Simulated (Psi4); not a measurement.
# [BH2F2]− (SMILES F[BH2-]F): a chain of runs

Aim: a geometry optimisation (PBE-D4/def2-SVP), then vibrational wavenumbers of [BH2F2]−. 

The calculation is run with Psi4 1.11.

## Step 1: The structure to begin with

[BH2F2]−: 5 atoms, total charge -1, spin state singlet. SMILES: `F[BH2-]F`. The shape is that of a GFN2-xTB optimisation. The run starts from this shape.

Bond lengths: F1–B2 1.425 Å, B2–F3 1.425 Å, B2–H4 1.225 Å, B2–H5 1.225 Å. Angles: F1–B2–F3 107.4°, F1–B2–H4 109.0°, F1–B2–H5 109.1°, F3–B2–H4 109.0°, F3–B2–H5 109.1°, H4–B2–H5 113.0°.

## Step 2: A structure relaxation at PBE-D4/def2-SVP (density fitting) (run 1)

input.dat reads:

```
memory 1600 mb

molecule {
  -1 1
  F     -2.22415096     1.18013396     0.72410526
  B      0.06336252     0.02696639    -0.10599474
  F      0.77021457    -1.79019425     1.75115251
  H     -0.32493841    -1.05841671    -2.11450905
  H      1.71551227     1.64151060    -0.25475398
  units au
  symmetry c1
}

set {
  geom_maxiter 60
}

E = opt("pbe-d4/def2-SVP")
```

Run with:

```console
$ psi4 -i input.dat -o output.dat -n 1
```

output.dat:

```text
[...]
  Running in c1 symmetry.
[...]
  Nuclear repulsion =   65.473347093545797
[...]
  Multiplicity = 1
[...]
  Nalpha       = 13
  Nbeta        = 13
[...]
    Number of basis functions: 52
[...]
   @DF-RKS iter   1:  -225.27157171355626   -3.95138e-01   1.14366e-02 DIIS/ADIIS
[...]
   @DF-RKS iter   8:  -225.44929092586321   -2.27374e-13   4.08442e-10 DIIS
[...]
    Orbital Energies [Eh]
    ---------------------
    Doubly Occupied:
       1A    -23.966458     2A    -23.966376     3A     -6.300472
       4A     -0.784416     5A     -0.757643     6A     -0.216690
       7A     -0.148639     8A     -0.132904     9A     -0.129154
      10A     -0.064752    11A     -0.053257    12A     -0.043694
      13A      0.025585
[...]
  @DF-RKS Final Energy:  -225.44929092586321
   => Energetics <=
    Nuclear Repulsion Energy =             64.5540108256005283
    One-Electron Energy =                -448.5516521004742572
    Two-Electron Energy =                 184.3090953089502477
    DFT Exchange-Correlation Energy =     -25.7588568013559325
    Empirical Dispersion Energy =          -0.0018881585838031
    VV10 Nonlocal Energy =                  0.0000000000000000
    Total Energy =                       -225.4492909258632096
[...]
 Multipole Moments:
 ------------------------------------------------------------------------------------
     Multipole            Electronic (a.u.)      Nuclear  (a.u.)        Total (a.u.)
 ------------------------------------------------------------------------------------
 L = 1.  Multiply by 2.5417464519 to convert [e a0] to [Debye]
 Dipole X            :         -1.5692220            1.1811241           -0.3880979
 Dipole Y            :         -0.6575904            0.4949421           -0.1626483
 Dipole Z            :          2.6737155           -2.0125162            0.6611993
 Magnitude           :                                                    0.7837468
[...]
  -Total Gradient:
     Atom            X                  Y                   Z
    ------   -----------------  -----------------  -----------------
       1       -0.000016011043    -0.000066977339     0.000121706286
       2       -0.000099251456    -0.000046092752     0.000147820480
       3       -0.000103098793     0.000019410254     0.000091770105
       4       -0.000106724801    -0.000066446620     0.000121373675
       5       -0.000056544220     0.000000236856     0.000167770966
[...]
    Final optimized geometry and variables:
    Molecular point group: c1
    Full point group: C1
    Geometry (in Bohr), charge = -1, multiplicity = 1:
    F           -1.746491800829     1.412387262128    -0.134644871285
    B            0.554980904106     0.232546512931    -0.945706512254
    F            1.292854361865    -1.602472261189     0.907642413415
    H            0.198987717806    -0.862278145680    -3.074390617721
    H            2.289968829861     1.905252712183    -1.166570896588
    Psi4 run time: 0:00:10.07
[...]
```

The script printed:

```text
Optimizer: Optimization complete!
```

It took 11 s on 1 thread of AMD EPYC 9R45 (Zen 5), shared host; peak memory 0.4 GiB.

Step by step:

| step | energy from the first frame kept (eV) | largest force (eV/Å) |
| --- | --- | --- |
| 0 | 0.0000 | 1.0456 |
| 1 | -0.0639 | 0.4006 |
| 2 | -0.0670 | 0.2047 |
| 3 | -0.0680 | 0.0513 |
| 4 | -0.0681 | 0.0095 |

After the run. Bond lengths: F1–B2 1.434 Å, B2–F3 1.434 Å, B2–H4 1.281 Å, B2–H5 1.281 Å. Angles: F1–B2–F3 108.7°, F1–B2–H4 109.6°, F1–B2–H5 109.6°, F3–B2–H4 109.6°, F3–B2–H5 109.6°, H4–B2–H5 109.7°.

## Step 3: The harmonic vibrations at PBE-D4/def2-SVP (density fitting) (run 2)

input.in reads:

```
memory 1600 MB

molecule molecule1 {
  -1 1
  F     -2.24673696     1.20256312     0.71736838
  B      0.05473403     0.02272207    -0.09369262
  F      0.79260783    -1.81229649     1.75965628
  H     -0.30125825    -1.07210210    -2.22237650
  H      1.78972182     1.69542826    -0.31455814
  units au
}

set t 298.15
set rotational_symmetry_number 2

E, wfn = frequency('pbe-d4/def2-SVP', return_wfn=True)
```

Run with:

```console
$ psi4 -i input.in -o input.out -n 1
```

input.out, cut to the lines that bear on the results:

```text
[...]
  Running in c1 symmetry.
[...]
  Nuclear repulsion =   64.554025676106590
[...]
  Multiplicity = 1
[...]
  Nalpha       = 13
  Nbeta        = 13
[...]
    Number of basis functions: 52
[...]
   @DF-RKS iter   1:  -225.28167178606881   -4.33833e-01   1.12455e-02 ADIIS/DIIS
[...]
   @DF-RKS iter  11:  -225.44929007455951   -5.68434e-13   4.05661e-10 DIIS
[...]
  @DF-RKS Final Energy:  -225.44929007455951
   => Energetics <=
    Nuclear Repulsion Energy =             64.5582517941520848
    One-Electron Energy =                -448.5612078077570573
    Two-Electron Energy =                 184.3147967046276392
    DFT Exchange-Correlation Energy =     -25.7592427410409428
    Empirical Dispersion Energy =          -0.0018880245412833
    VV10 Nonlocal Energy =                  0.0000000000000000
    Total Energy =                       -225.4492900745595136
[...]
 Multipole Moments:
[...]
  -Total Gradient:
     Atom            X                  Y                   Z
    ------   -----------------  -----------------  -----------------
       1       -0.000020104845    -0.000125453883     0.000074274557
       2       -0.000129248561    -0.000148016781    -0.000059853006
       3       -0.000168213078    -0.000037115710     0.000009113183
       4       -0.000022959093     0.000137851254     0.000582116981
       5       -0.000034817409     0.000021179391     0.000050511282
[...]
  ==> Harmonic Vibrational Analysis <==
[...]
  Freq [cm^-1]                 452.1046            913.4232            923.4078
[...]
  IR activ [km/mol]             0.2816             47.7100             42.8219
[...]
  Freq [cm^-1]                 942.0736            972.6141           1123.2334
[...]
  IR activ [km/mol]             0.0000             109.3294            139.5043
[...]
  Freq [cm^-1]                1245.1722           2064.8505           2118.2908
[...]
  IR activ [km/mol]            313.8263            811.7192            345.6543
[...]
  Total E_0, Enthalpy at 0 [K]                                                         -225.42478884 [Eh]
[...]
  Total H, Enthalpy at  298.15 [K]                                                     -225.42052486 [Eh]
[...]
  Total G, Gibbs energy at  298.15 [K]                                                 -225.44894053 [Eh]
[...]
```

Standard output:

```text
Warning: used thermodynamics relations inappropriate for low-frequency modes: ['452.1046']
```

Run time: 50 s. Hardware: 1 thread of AMD EPYC 9R45 (Zen 5), shared host; peak memory 0.38 GiB.

## Step 4: Results

```
                                                                         quantity             value
                                  run 1, PBE-D4/def2-SVP: total energy at the end     -225.44929 Eh
                                              run 1, PBE-D4/def2-SVP: HOMO energy           0.70 eV
                                              run 1, PBE-D4/def2-SVP: LUMO energy           8.78 eV
    run 1, PBE-D4/def2-SVP: HOMO–LUMO gap (to an unbound level, set by the basis)           8.08 eV
                                        run 1, PBE-D4/def2-SVP: dispersion energy      -4.96 kJ/mol
                               run 2, PBE-D4/def2-SVP: lowest harmonic wavenumber          452 cm⁻¹
                              run 2, PBE-D4/def2-SVP: highest harmonic wavenumber         2118 cm⁻¹
                                        run 2, PBE-D4/def2-SVP: zero-point energy       64.3 kJ/mol
run 2, PBE-D4/def2-SVP: ideal-gas entropy at 298.15 K (symmetry number 2 as used)  59.8 cal/(mol K)
```

The optimisation (run 1, PBE-D4/def2-SVP) took 5 steps and changed the energy by -0.068 eV. The HOMO (run 1, PBE-D4/def2-SVP) lies at positive energy, 0.70 eV, as semi-local functionals often give for anions; only total energies tell whether the electron is bound. All 9 modes (run 2, PBE-D4/def2-SVP) are real, so the shape is a minimum at this level.
